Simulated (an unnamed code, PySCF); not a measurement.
Gas-phase enthalpy of formation at 298 K, by the atomisation route, of COC(C)=O (SMILES; C3H6O2). Structures are relaxed separately at B3LYP-D3(BJ)/def2-TZVP in the unnamed code, one conformer each, not searched for the lowest. Valence correlation only, unless marked. UHF or UKS for open shells. Spin-orbit coupling is left out. Non-relativistic. Basis-set limits of correlation are two-point, X^-3; Hartree-Fock from the larger set. [CCSD(T)-MP2]/basis is that difference in the basis named. Thermal terms are rigid-rotor harmonic-oscillator values from B3LYP-D3(BJ) frequencies (PySCF) at 298.15 K and 1 atm. 1 Eh = 627.5095 kcal/mol.

```csv
species,count,"E, RI-MP2/CBS(aug-cc-pVTZ,aug-cc-pVQZ)+[CCSD(T)-MP2]/aug-cc-pVTZ (unnamed code) (Eh)","E, PBE/def2-TZVPD (unnamed code) (Eh)",measured ΔHf at 0 K (kcal/mol),H(298) - H(0) of the element (kcal/mol)
COC(C)=O,1,-268.11751,-268.18437,-,-
C atom,3,-37.79159,-37.79605,169.98,0.25
H atom,6,-0.49995,-0.49962,51.63,1.01
O atom,2,-75.00563,-75.01069,58.99,1.04
```

Molecule: zero-point energy 56.10, H(298) - H(0) 4.47 kcal/mol. The route leaves out scalar relativity and anharmonic zero-point terms, the atoms' spin-orbit terms, and in the frozen-core level the core correlation. Atomic data: G2/97 table in ASE.

Measured: -98.8 kcal/mol (CRC Handbook, as tabulated in the package chemicals). This is an older compilation, not checked against later work.

Question: Work out De, D0 and ΔHf at 0 and 298 K at both levels, and their errors against the measured value.

Answer: 
The atoms' values sum to 937.70 (0 K) and 8.89 (thermal), in kcal/mol.
- RI-MP2/CBS(aug-cc-pVTZ,aug-cc-pVQZ)+[CCSD(T)-MP2]/aug-cc-pVTZ: De = 1086.71; D0 = 1086.71 - 56.10 = 1030.61; ΔHf(0 K) = 937.70 - 1030.61 = -92.91; ΔHf(298 K) = -92.91 + 4.47 - 8.89 = -97.33; error +1.5.
- PBE/def2-TZVPD: De = 1115.16; D0 = 1115.16 - 56.10 = 1059.06; ΔHf(0 K) = 937.70 - 1059.06 = -121.36; ΔHf(298 K) = -121.36 + 4.47 - 8.89 = -125.78; error -27.0.
